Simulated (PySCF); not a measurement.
# Changing the system itself: F2

Aim: change spin, charge, geometry, field or solvent of F2, one at a time, and compare with the base run.

Computed with PySCF 2.14.0. Level: method and basis as typed in the scripts.

### Step 1. The starting structure

F2: 2 atoms, charge 0, spin multiplicity 1.

Bond lengths: F1–F2 1.230 Å.

### Step 2. The run that the others are compared with

input.py reads:

```python
from pyscf import gto, scf

mol = gto.M(
    atom='F 0 0 0; F 0 0 1.23',
    basis='crenbl',
    ecp={'F': 'crenbl'},
    charge=0,
    spin=0,
    verbose=4,
)
mf = scf.RHF(mol)
mf.kernel()
mf.mulliken_pop()
mf.dip_moment()
print('orbital energies (hartree):', mf.mo_energy[..., max(0, mol.nelec[1]-3):mol.nelec[0]+3].round(4))
```

The run is started by

```sh
$ python input.py
```

Its log is not repeated here.

Base result: E(SCF) = -47.574990 Eh, 7 cycles, μ = 0.00 D.

The bond length is a typed value, not an optimised one.

### Step 3. PCM, ε = 2.27

Run 1 changes solvent: none (gas phase) → PCM, ε = 2.27.

Edit input.py of step 2 so:

```diff
@@ -1,2 +1,2 @@
-from pyscf import gto, scf
+from pyscf import gto, scf, solvent
 
@@ -11,2 +11,4 @@
 mf = scf.RHF(mol)
+mf = solvent.PCM(mf)
+mf.with_solvent.eps = 2.27
 mf.kernel()
```

The run is started by

```sh
$ python input.py
```

The program printed (excerpt; [...] marks lines left out):

```text
[lines on the frontier levels of each cycle are left out]
PySCF version 2.14.0

[INPUT] verbose = 4
[INPUT] num. atoms = 2
[INPUT] num. electrons = 14
[INPUT] charge = 0
[INPUT] spin (= nelec alpha-beta = 2S) = 0
[INPUT] symmetry False subgroup None
[INPUT] Mole.unit = angstrom
[INPUT] Symbol           X                Y                Z      unit          X                Y                Z       unit  Magmom
[INPUT]  1 F      0.000000000000   0.000000000000   0.000000000000 AA    0.000000000000   0.000000000000   0.000000000000 Bohr   0.0
[INPUT]  2 F      0.000000000000   0.000000000000   1.230000000000 AA    0.000000000000   0.000000000000   2.324363133215 Bohr   0.0

nuclear repulsion = 21.0810433618537
number of shells = 16
number of NR pGTOs = 32
number of NR cGTOs = 32
basis = crenbl
ecp = {'F': 'crenbl'}

******** <class 'pyscf.solvent._attach_solvent.PCMRHF'> ********
method = PCMRHF
initial guess = minao
damping factor = 0
level_shift factor = 0
DIIS = <class 'pyscf.scf.diis.CDIIS'>
diis_start_cycle = 1
diis_space = 8
diis_damp = 0
SCF conv_tol = 1e-09
SCF conv_tol_grad = None
SCF max_cycles = 50
direct_scf = True
direct_scf_tol = 1e-13
******** <class 'pyscf.solvent.pcm.PCM'> (In testing) ********

WARN: PCM is an experimental feature. It is still in testing.
Features and APIs may be changed in the future.

lebedev_order = 29 (302 grids per sphere)
eps = 2.27
frozen = False
Set gradient conv threshold to 3.16228e-05
Initial guess from minao.
PCM E_diel = -0.000293553532302275
Solvent Energy = -0.000293553532302275
init E= -36.0646476262282
PCM E_diel = -0.000330650125962721
Solvent Energy = -0.000330650125962721
cycle= 1 E= -47.5446163842691  delta_E= -11.5  |g|= 0.63  |ddm|= 1.58
PCM E_diel = -0.000193876599224516
Solvent Energy = -0.000193876599224516
cycle= 2 E= -47.5731784542054  delta_E= -0.0286  |g|= 0.106  |ddm|= 0.333
PCM E_diel = -0.00019844675633366
Solvent Energy = -0.00019844675633366
cycle= 3 E= -47.5749958452883  delta_E= -0.00182  |g|= 0.0339  |ddm|= 0.0754
PCM E_diel = -0.000193611741082339
Solvent Energy = -0.000193611741082339
cycle= 4 E= -47.5751740755865  delta_E= -0.000178  |g|= 0.00565  |ddm|= 0.0184
PCM E_diel = -0.000193560642469652
Solvent Energy = -0.000193560642469652
cycle= 5 E= -47.5751831946783  delta_E= -9.12e-06  |g|= 0.000188  |ddm|= 0.0053
PCM E_diel = -0.000193600560015521
Solvent Energy = -0.000193600560015521
cycle= 6 E= -47.5751832031171  delta_E= -8.44e-09  |g|= 2.68e-05  |ddm|= 0.000339
PCM E_diel = -0.000193607000065569
Solvent Energy = -0.000193607000065569
cycle= 7 E= -47.5751832033096  delta_E= -1.93e-10  |g|= 1.99e-06  |ddm|= 4.38e-05
PCM E_diel = -0.000193606949634668
Solvent Energy = -0.000193606949634668
Extra cycle  E= -47.5751832033105  delta_E= -8.24e-13  |g|= 5.23e-07  |ddm|= 1.49e-06
converged SCF energy = -47.5751832033105
 ** Mulliken pop  **
pop of  0 F 2s           -0.05979
pop of  0 F 3s            0.99948
pop of  0 F 4s            0.60505
pop of  0 F 5s            0.44660
pop of  0 F 2px           0.04179
pop of  0 F 2py           0.04179
pop of  0 F 2pz           0.01911
pop of  0 F 3px           0.42013
pop of  0 F 3py           0.42013
pop of  0 F 3pz           0.19328
pop of  0 F 4px           0.98544
pop of  0 F 4py           0.98544
pop of  0 F 4pz           0.59163
pop of  0 F 5px           0.55264
pop of  0 F 5py           0.55264
pop of  0 F 5pz           0.20465
pop of  1 F 2s           -0.05979
pop of  1 F 3s            0.99948
pop of  1 F 4s            0.60505
pop of  1 F 5s            0.44660
pop of  1 F 2px           0.04179
pop of  1 F 2py           0.04179
pop of  1 F 2pz           0.01911
pop of  1 F 3px           0.42013
pop of  1 F 3py           0.42013
pop of  1 F 3pz           0.19328
pop of  1 F 4px           0.98544
pop of  1 F 4py           0.98544
pop of  1 F 4pz           0.59163
pop of  1 F 5px           0.55264
pop of  1 F 5py           0.55264
pop of  1 F 5pz           0.20465
 ** Mulliken atomic charges  **
charge of    0F =     -0.00000
charge of    1F =      0.00000
Dipole moment(X, Y, Z, Debye): -0.00000, -0.00000, -0.00000
orbital energies (hartree): [-0.8127 -0.6337 -0.6337  0.2521  0.614   0.8199]
```

Wall time 1.3 s (1 thread, shared host).

This run: E(SCF) = -47.575183 Eh (-0.0052 eV from the base), 7 cycles, μ = 0.00 D.

### Step 4. PCM, ε = 32.6

Run 2 changes solvent: none (gas phase) → PCM, ε = 32.6.

Edit input.py of step 2 so:

```diff
@@ -1,2 +1,2 @@
-from pyscf import gto, scf
+from pyscf import gto, scf, solvent
 
@@ -11,2 +11,4 @@
 mf = scf.RHF(mol)
+mf = solvent.PCM(mf)
+mf.with_solvent.eps = 32.6
 mf.kernel()
```

The run is started by

```sh
$ python input.py
```

The program printed:

```text
[... 40 set-up lines left out, the same as in an earlier log ...]
eps = 32.6
[... 3 set-up lines left out, the same as in an earlier log ...]
PCM E_diel = -0.00050860301384249
Solvent Energy = -0.00050860301384249
init E= -36.0648626757097
  HOMO = -0.474537615100538  LUMO = -0.0048507598772245  gap/eV = 12.78083
PCM E_diel = -0.000573268203759647
Solvent Energy = -0.000573268203759647
cycle= 1 E= -47.5448435454097  delta_E= -11.5  |g|= 0.629  |ddm|= 1.58
  HOMO = -0.670294289399962  LUMO = 0.204250016288556  gap/eV = 23.79756
PCM E_diel = -0.000338250671089256
Solvent Energy = -0.000338250671089256
cycle= 2 E= -47.5733222777171  delta_E= -0.0285  |g|= 0.106  |ddm|= 0.333
  HOMO = -0.621752574385615  LUMO = 0.264558104276791  gap/eV = 24.11774
PCM E_diel = -0.00034577775961566
Solvent Energy = -0.00034577775961566
cycle= 3 E= -47.5751382921964  delta_E= -0.00182  |g|= 0.0338  |ddm|= 0.0755
  HOMO = -0.633504163817491  LUMO = 0.25215066378072  gap/eV = 24.09990
PCM E_diel = -0.000337289617288772
Solvent Energy = -0.000337289617288772
cycle= 4 E= -47.575316288307  delta_E= -0.000178  |g|= 0.00564  |ddm|= 0.0184
  HOMO = -0.632840458384967  LUMO = 0.252795110387571  gap/eV = 24.09937
PCM E_diel = -0.000337147206454498
Solvent Energy = -0.000337147206454498
cycle= 5 E= -47.5753254033712  delta_E= -9.12e-06  |g|= 0.00019  |ddm|= 0.00531
  HOMO = -0.632898524501956  LUMO = 0.252717061880424  gap/eV = 24.09883
PCM E_diel = -0.000337217246810706
Solvent Energy = -0.000337217246810706
cycle= 6 E= -47.5753254119092  delta_E= -8.54e-09  |g|= 2.68e-05  |ddm|= 0.000344
  HOMO = -0.632892797688312  LUMO = 0.252726063891058  gap/eV = 24.09892
PCM E_diel = -0.000337228874920945
Solvent Energy = -0.000337228874920945
cycle= 7 E= -47.5753254121026  delta_E= -1.93e-10  |g|= 2e-06  |ddm|= 4.45e-05
  HOMO = -0.632893307295432  LUMO = 0.252725646363872  gap/eV = 24.09892
PCM E_diel = -0.000337228841242677
Solvent Energy = -0.000337228841242677
Extra cycle  E= -47.5753254121034  delta_E= -7.96e-13  |g|= 5.26e-07  |ddm|= 1.48e-06
converged SCF energy = -47.5753254121034
 ** Mulliken pop  **
pop of  0 F 2s           -0.05978
pop of  0 F 3s            0.99940
pop of  0 F 4s            0.60506
pop of  0 F 5s            0.44641
pop of  0 F 2px           0.04179
pop of  0 F 2py           0.04179
pop of  0 F 2pz           0.01911
pop of  0 F 3px           0.42015
pop of  0 F 3py           0.42015
pop of  0 F 3pz           0.19327
pop of  0 F 4px           0.98545
pop of  0 F 4py           0.98545
pop of  0 F 4pz           0.59156
pop of  0 F 5px           0.55261
pop of  0 F 5py           0.55261
pop of  0 F 5pz           0.20497
pop of  1 F 2s           -0.05978
pop of  1 F 3s            0.99940
pop of  1 F 4s            0.60506
pop of  1 F 5s            0.44641
pop of  1 F 2px           0.04179
pop of  1 F 2py           0.04179
pop of  1 F 2pz           0.01911
pop of  1 F 3px           0.42015
pop of  1 F 3py           0.42015
pop of  1 F 3pz           0.19327
pop of  1 F 4px           0.98545
pop of  1 F 4py           0.98545
pop of  1 F 4pz           0.59156
pop of  1 F 5px           0.55261
pop of  1 F 5py           0.55261
pop of  1 F 5pz           0.20497
 ** Mulliken atomic charges  **
charge of    0F =     -0.00000
charge of    1F =      0.00000
Dipole moment(X, Y, Z, Debye):  0.00000,  0.00000,  0.00000
orbital energies (hartree): [-0.8122 -0.6329 -0.6329  0.2527  0.6151  0.8203]
```

Run time: 1.5 s. Hardware: 1 thread, shared host.

This run: E(SCF) = -47.575325 Eh (-0.0091 eV from the base), 7 cycles, μ = 0.00 D.

### Step 5. PCM, ε = 4.71

Run 3 changes solvent: none (gas phase) → PCM, ε = 4.71.

Edit input.py of step 2 so:

```diff
@@ -1,2 +1,2 @@
-from pyscf import gto, scf
+from pyscf import gto, scf, solvent
 
@@ -11,2 +11,4 @@
 mf = scf.RHF(mol)
+mf = solvent.PCM(mf)
+mf.with_solvent.eps = 4.71
 mf.kernel()
```

The run is started by

```sh
$ python input.py
```

The program printed:

```text
[... 40 set-up lines left out, the same as in an earlier log ...]
eps = 4.71
[... 3 set-up lines left out, the same as in an earlier log ...]
PCM E_diel = -0.000413297186918446
Solvent Energy = -0.000413297186918446
init E= -36.0647673698828
  HOMO = -0.477557676842255  LUMO = -0.0078655163168988  gap/eV = 12.78097
PCM E_diel = -0.000465703511616275
Solvent Energy = -0.000465703511616275
cycle= 1 E= -47.544742832909  delta_E= -11.5  |g|= 0.629  |ddm|= 1.58
  HOMO = -0.670804004296542  LUMO = 0.203849294849358  gap/eV = 23.80053
PCM E_diel = -0.000274020061613374
Solvent Energy = -0.000274020061613374
cycle= 2 E= -47.573258446838  delta_E= -0.0285  |g|= 0.106  |ddm|= 0.333
  HOMO = -0.622090482414589  LUMO = 0.264292740681423  gap/eV = 24.11972
PCM E_diel = -0.000280276158062805
Solvent Energy = -0.000280276158062805
cycle= 3 E= -47.5750750702516  delta_E= -0.00182  |g|= 0.0339  |ddm|= 0.0755
  HOMO = -0.633846949393801  LUMO = 0.251872975084183  gap/eV = 24.10167
PCM E_diel = -0.000273418669567774
Solvent Energy = -0.000273418669567774
cycle= 4 E= -47.5752531690499  delta_E= -0.000178  |g|= 0.00564  |ddm|= 0.0184
  HOMO = -0.633183158268013  LUMO = 0.252516271315331  gap/eV = 24.10111
PCM E_diel = -0.000273322512781422
Solvent Energy = -0.000273322512781422
cycle= 5 E= -47.5752622857417  delta_E= -9.12e-06  |g|= 0.000189  |ddm|= 0.00531
  HOMO = -0.633241512097038  LUMO = 0.252438782110484  gap/eV = 24.10059
PCM E_diel = -0.000273379167880916
Solvent Energy = -0.000273379167880916
cycle= 6 E= -47.5752622942382  delta_E= -8.5e-09  |g|= 2.68e-05  |ddm|= 0.000342
  HOMO = -0.633235804330233  LUMO = 0.252447819241181  gap/eV = 24.10068
PCM E_diel = -0.000273388454944319
Solvent Energy = -0.000273388454944319
cycle= 7 E= -47.5752622944312  delta_E= -1.93e-10  |g|= 2e-06  |ddm|= 4.42e-05
  HOMO = -0.63323631652133  LUMO = 0.252447400223656  gap/eV = 24.10068
PCM E_diel = -0.00027338840807927
Solvent Energy = -0.00027338840807927
Extra cycle  E= -47.5752622944321  delta_E= -9.09e-13  |g|= 5.24e-07  |ddm|= 1.48e-06
converged SCF energy = -47.5752622944321
 ** Mulliken pop  **
pop of  0 F 2s           -0.05979
pop of  0 F 3s            0.99943
pop of  0 F 4s            0.60505
pop of  0 F 5s            0.44649
pop of  0 F 2px           0.04179
pop of  0 F 2py           0.04179
pop of  0 F 2pz           0.01911
pop of  0 F 3px           0.42014
pop of  0 F 3py           0.42014
pop of  0 F 3pz           0.19328
pop of  0 F 4px           0.98544
pop of  0 F 4py           0.98544
pop of  0 F 4pz           0.59159
pop of  0 F 5px           0.55262
pop of  0 F 5py           0.55262
pop of  0 F 5pz           0.20483
pop of  1 F 2s           -0.05979
pop of  1 F 3s            0.99943
pop of  1 F 4s            0.60505
pop of  1 F 5s            0.44649
pop of  1 F 2px           0.04179
pop of  1 F 2py           0.04179
pop of  1 F 2pz           0.01911
pop of  1 F 3px           0.42014
pop of  1 F 3py           0.42014
pop of  1 F 3pz           0.19328
pop of  1 F 4px           0.98544
pop of  1 F 4py           0.98544
pop of  1 F 4pz           0.59159
pop of  1 F 5px           0.55262
pop of  1 F 5py           0.55262
pop of  1 F 5pz           0.20483
 ** Mulliken atomic charges  **
charge of    0F =     -0.00000
charge of    1F =      0.00000
Dipole moment(X, Y, Z, Debye): -0.00000, -0.00000, -0.00000
orbital energies (hartree): [-0.8124 -0.6332 -0.6332  0.2524  0.6146  0.8201]
```

It took 1.5 s on 1 thread, shared host.

Outcome: E(SCF) = -47.575262 Eh (-0.0074 eV from the base), 7 cycles, μ = 0.00 D.

### Step 6. Bond 1.378 Å

Run 4 changes bond length: 1.23 Å → 1.378 Å.

Edit input.py of step 2 so:

```diff
@@ -3,3 +3,3 @@
 mol = gto.M(
-    atom='F 0 0 0; F 0 0 1.23',
+    atom='F 0 0 0; F 0 0 1.378',
     basis='crenbl',
```

The run is started by

```sh
$ python input.py
```

The program printed (excerpt; [...] marks lines left out):

```text
[lines on the frontier levels of each cycle are left out]
[... 11 set-up lines left out, the same as in an earlier log ...]
[INPUT]  2 F      0.000000000000   0.000000000000   1.378000000000 AA    0.000000000000   0.000000000000   2.604042599651 Bohr   0.0
[... 1 set-up line left out, the same as in an earlier log ...]
nuclear repulsion = 18.8168964695791
[... 6 set-up lines left out, the same as in an earlier log ...]
******** <class 'pyscf.scf.hf.RHF'> ********
method = RHF
[... 14 set-up lines left out, the same as in an earlier log ...]
init E= -35.7921355594067
cycle= 1 E= -47.5771137060928  delta_E= -11.8  |g|= 0.623  |ddm|=  1.5
cycle= 2 E= -47.599339684859  delta_E= -0.0222  |g|= 0.0968  |ddm|= 0.276
cycle= 3 E= -47.600816244009  delta_E= -0.00148  |g|= 0.0309  |ddm|= 0.0566
cycle= 4 E= -47.6009632917717  delta_E= -0.000147  |g|= 0.00514  |ddm|= 0.0151
cycle= 5 E= -47.6009709465113  delta_E= -7.65e-06  |g|= 0.000161  |ddm|= 0.00408
cycle= 6 E= -47.6009709514322  delta_E= -4.92e-09  |g|= 1.69e-05  |ddm|= 0.000215
cycle= 7 E= -47.6009709514868  delta_E= -5.46e-11  |g|= 1.44e-06  |ddm|= 1.49e-05
Extra cycle  E= -47.6009709514873  delta_E= -4.97e-13  |g|= 3.89e-07  |ddm|= 1.52e-06
converged SCF energy = -47.6009709514873
 ** Mulliken pop  **
pop of  0 F 2s           -0.06034
pop of  0 F 3s            1.01475
pop of  0 F 4s            0.59640
pop of  0 F 5s            0.44057
pop of  0 F 2px           0.04154
pop of  0 F 2py           0.04154
pop of  0 F 2pz           0.01772
pop of  0 F 3px           0.41893
pop of  0 F 3py           0.41893
pop of  0 F 3pz           0.17850
pop of  0 F 4px           0.97532
pop of  0 F 4py           0.97532
pop of  0 F 4pz           0.53220
pop of  0 F 5px           0.56421
pop of  0 F 5py           0.56421
pop of  0 F 5pz           0.28019
pop of  1 F 2s           -0.06034
pop of  1 F 3s            1.01475
pop of  1 F 4s            0.59640
pop of  1 F 5s            0.44057
pop of  1 F 2px           0.04154
pop of  1 F 2py           0.04154
pop of  1 F 2pz           0.01772
pop of  1 F 3px           0.41893
pop of  1 F 3py           0.41893
pop of  1 F 3pz           0.17850
pop of  1 F 4px           0.97532
pop of  1 F 4py           0.97532
pop of  1 F 4pz           0.53220
pop of  1 F 5px           0.56421
pop of  1 F 5py           0.56421
pop of  1 F 5pz           0.28019
 ** Mulliken atomic charges  **
charge of    0F =     -0.00000
charge of    1F =      0.00000
Dipole moment(X, Y, Z, Debye):  0.00000, -0.00000,  0.00000
orbital energies (hartree): [-0.7556 -0.6688 -0.6688  0.1004  0.6138  0.7979]
```

Wall time 0.8 s (1 thread, shared host).

Result: E(SCF) = -47.600971 Eh (-0.7070 eV from the base), 7 cycles, μ = 0.00 D.

### Step 7. All runs together

```csv
run,E(SCF) (hartree),from base (eV),cycles,gap (eV)
base,-47.574990,0,7,24.11
"PCM, ε = 2.27",-47.575183,-0.0052,7,24.10
"PCM, ε = 32.6",-47.575325,-0.0091,7,24.10
"PCM, ε = 4.71",-47.575262,-0.0074,7,24.10
bond 1.378 Å,-47.600971,-0.7070,7,20.93
```

**Reading.** The largest comparable shift of the SCF energy, -0.707 eV, comes with the run “bond 1.378 Å”. A continuum solvent with ε = 2.27 lowers the energy by 0.005 eV. A continuum solvent with ε = 32.6 lowers the energy by 0.009 eV. A continuum solvent with ε = 4.71 lowers the energy by 0.007 eV. 
